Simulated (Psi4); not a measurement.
# B3LYP/def2-SVPD run of C3H3N (E-propargylimine)

What is the vertical electron affinity of C3H3N (E-propargylimine) at B3LYP/def2-SVPD? 

The results are computed with Psi4 1.11.

2 further runs of the same task are left out: 2 set aside as unsound or not needed.

## 1. The structure to begin with

The species is C3H3N (7 atoms), meant as a singlet with charge 0. SMILES: `[H]/N=C/C#C`. The shape is that of a PBE0-D4/def2-TZVP optimisation.

Bond lengths: N2–C3 1.269 Å, C3–C4 1.429 Å, C4–C5 1.201 Å, H1–N2 1.019 Å, C3–H6 1.096 Å, C5–H7 1.065 Å. Angles: N2–C3–C4 121.8°, C3–C4–C5 176.6°, N2–C3–H6 123.7°, C4–C3–H6 114.5°, H1–N2–C3 110.0°, C4–C5–H7 178.7°.

## 2. A single-point energy at B3LYP/def2-SVPD

File c3h3n.xyz:

```xyz
7
C3H3N
H      0.841710    -2.014980     1.203370
N      0.102900    -1.529480     0.695820
C      0.496610    -0.371020     0.360310
C     -0.343680     0.528040    -0.365300
C     -0.996310     1.332180    -0.974190
H      1.491240     0.025700     0.594490
H     -1.592480     2.029580    -1.514510
```

File run.py:

```python
import numpy as np
from ase.calculators.psi4 import Psi4
from ase.io import read

atoms = read('c3h3n.xyz')
calc = Psi4(atoms=atoms, method='b3lyp', basis='def2-SVPD', memory='2200MB', num_threads=1, charge=0, multiplicity=1, label='c3h3n', reference='rks')
calc.psi4.set_options({'puream': True, 'e_convergence': 1e-09, 'd_convergence': 1e-08, 'scf_type': 'pk', 'dft_radial_points': 99, 'dft_spherical_points': 590})
atoms.calc = calc

print(f'energy: {atoms.get_potential_energy():.6f} eV')
```

Command:

```bash
$ python run.py
```

c3h3n.dat:

```text
[...]
  Running in c1 symmetry.
[...]
  Nuclear repulsion =   90.453680095321630
[...]
  Multiplicity = 1
[...]
  Nalpha       = 14
  Nbeta        = 14
[...]
    Number of basis functions: 104
[...]
   @RKS iter   1:  -170.40225643772237   -3.70162e-01   6.61350e-03 ADIIS/DIIS
[...]
   @RKS iter  12:  -170.66061383028153   -1.59162e-12   1.56404e-09 DIIS
[...]
    Orbital Energies [Eh]
    ---------------------
    Doubly Occupied:
       1A    -14.339520     2A    -10.266440     3A    -10.211052
       4A    -10.207489     5A     -0.922547     6A     -0.771895
       7A     -0.666571     8A     -0.543382     9A     -0.531505
      10A     -0.476168    11A     -0.383898    12A     -0.305835
      13A     -0.292551    14A     -0.290655
[...]
  @RKS Final Energy:  -170.66061383028153
   => Energetics <=
    Nuclear Repulsion Energy =             90.4536800953216300
    One-Electron Energy =                -407.7458625751029899
    Two-Electron Energy =                 166.1804244488504878
    DFT Exchange-Correlation Energy =     -19.5488557993506866
    Empirical Dispersion Energy =           0.0000000000000000
    VV10 Nonlocal Energy =                  0.0000000000000000
    Total Energy =                       -170.6606138302815339
[...]
 Multipole Moments:
 ------------------------------------------------------------------------------------
     Multipole            Electronic (a.u.)      Nuclear  (a.u.)        Total (a.u.)
 ------------------------------------------------------------------------------------
 L = 1.  Multiply by 2.5417464519 to convert [e a0] to [Debye]
 Dipole X            :         -0.5327471            1.1142031            0.5814560
 Dipole Y            :          0.2791699            0.2280022            0.5071721
 Dipole Z            :         -0.3356192            0.3547933            0.0191741
 Magnitude           :                                                    0.7718046
[...]
```

Standard output:

```text
energy: -4643.911842 eV
```

Wall time 14 s (1 thread of Intel Xeon 6975P-C (Granite Rapids), shared host); peak memory 0.98 GiB.

## 3. The doublet anion at the same level

c3h3n.xyz is that of step 2.

File job.py:

```python
import psi4

psi4.set_memory('2200 MB')
psi4.set_num_threads(1)
psi4.core.set_output_file('run.log', False)

with open('c3h3n.xyz') as f:
    atoms = ''.join(f.readlines()[2:])
mol = psi4.geometry('-1 2\n' + atoms + 'symmetry c1')

options = {'basis': 'def2-SVPD', 'reference': 'uks', 'puream': True, 'e_convergence': 1e-09, 'd_convergence': 1e-08, 'scf_type': 'pk', 'dft_radial_points': 99, 'dft_spherical_points': 590, 'maxiter': 100}
psi4.set_options(options)

energy_value, wavefunction = psi4.energy('B3LYP', return_wfn=True)
psi4.oeprop(wavefunction, 'MULLIKEN_CHARGES', 'LOWDIN_CHARGES', 'WIBERG_LOWDIN_INDICES', title='B3LYP')
print(f'total energy {energy_value:.8f} hartree = {energy_value * 27.211386:.5f} eV')
for k, v in sorted(psi4.core.scalar_variables().items()):
    print(f'{k:45s} {v:18.10f}')
```

Command:

```bash
$ python job.py
```

run.log (excerpt; [...] marks lines left out):

```text
[...]
  Running in c1 symmetry.
[...]
  Nuclear repulsion =   90.453680095321630
[...]
  Multiplicity = 2
[...]
  Nalpha       = 15
  Nbeta        = 14
[...]
    Number of basis functions: 104
[...]
   @UKS iter   1:  -170.15496319594800   -1.22868e-01   8.76875e-03 DIIS/ADIIS
[...]
   @UKS iter  17:  -170.64156165225396   -1.62004e-12   3.13513e-09 DIIS
[...]
   @S^2 Observed:                7.561759439E-01
[...]
  @UKS Final Energy:  -170.64156165225396
   => Energetics <=
    Nuclear Repulsion Energy =             90.4536800953216300
    One-Electron Energy =                -414.5378708876741030
    Two-Electron Energy =                 173.2300784998871563
    DFT Exchange-Correlation Energy =     -19.7874493597886136
    Empirical Dispersion Energy =           0.0000000000000000
    VV10 Nonlocal Energy =                  0.0000000000000000
    Total Energy =                       -170.6415616522539551
[...]
 Multipole Moments:
 ------------------------------------------------------------------------------------
     Multipole            Electronic (a.u.)      Nuclear  (a.u.)        Total (a.u.)
 ------------------------------------------------------------------------------------
 L = 1.  Multiply by 2.5417464519 to convert [e a0] to [Debye]
 Dipole X            :         -0.6196735            1.1142031            0.4945296
 Dipole Y            :          0.2267360            0.2280022            0.4547382
 Dipole Z            :         -0.3484937            0.3547933            0.0062996
 Magnitude           :                                                    0.6718527
[...]
  Mulliken Charges: (a.u.)
   Center  Symbol    Alpha    Beta     Spin     Total
       1     H     0.55906  0.54840  0.01066 -0.10746
       2     N     3.87865  3.51353  0.36511 -0.39218
       3     C     3.07725  2.75629  0.32096  0.16646
       4     C     2.31841  2.36172 -0.04331  1.31987
       5     C     3.81896  3.46976  0.34920 -1.28872
       6     H     0.66859  0.68770 -0.01911 -0.35630
       7     H     0.67908  0.66259  0.01649 -0.34167
   Total alpha = 15.00000, Total beta = 14.00000, Total charge = -1.00000
  Lowdin Charges: (a.u.)
[...]
```

Standard output:

```text
total energy -170.64156165 hartree = -4643.39340 eV
CURRENT ENERGY                                   -170.6415616523
CURRENT REFERENCE ENERGY                         -170.6415616523
DD SOLVATION ENERGY                                 0.0000000000
DFT FUNCTIONAL TOTAL ENERGY                      -170.6415616523
DFT TOTAL ENERGY                                 -170.6415616523
DFT VV10 ENERGY                                     0.0000000000
DFT XC ENERGY                                     -19.7874493598
GRID ELECTRONS ALPHA                               14.9999999254
GRID ELECTRONS BETA                                13.9999999936
GRID ELECTRONS TOTAL                               28.9999999190
NUCLEAR REPULSION ENERGY                           90.4536800953
ONE-ELECTRON ENERGY                              -414.5378708877
PCM POLARIZATION ENERGY                             0.0000000000
PE ENERGY                                           0.0000000000
SCF ITERATION ENERGY                             -170.6415616523
SCF ITERATIONS                                     17.0000000000
SCF TOTAL ENERGY                                 -170.6415616523
TWO-ELECTRON ENERGY                               173.2300784999
XC GRID RADIAL POINTS                              99.0000000000
XC GRID SPHERICAL POINTS                          590.0000000000
XC GRID TOTAL POINTS                           392302.0000000000
```

It took 28 s on 1 thread of Intel Xeon 6975P-C (Granite Rapids), shared host; peak memory 0.97 GiB.

## 4. Summary of results

At B3LYP/def2-SVPD:

| quantity | value |
| --- | --- |
| singlet C3H3N: total energy | -170.66061 Eh |
| singlet C3H3N: dipole moment | 1.96 D |
| singlet C3H3N: HOMO energy | -7.91 eV |
| singlet C3H3N: LUMO energy | -1.78 eV |
| singlet C3H3N: HOMO–LUMO gap | 6.12 eV |
| doublet anion: total energy | -170.64156 Eh |
| doublet anion: HOMO energy (highest over α and β) | 2.78 eV |
| doublet anion: LUMO energy (lowest over α and β) | 4.77 eV |
| doublet anion: ⟨S²⟩ | 0.756 |
| vertical electron affinity (to the doublet anion) | -0.518 eV |

What this shows: The anion lies 0.52 eV (12.0 kcal/mol) above the neutral: the electron isn't bound at this level, and such a value depends on the basis. The HOMO (doublet anion) lies at positive energy, 2.78 eV; only total energies tell whether the electron is bound.
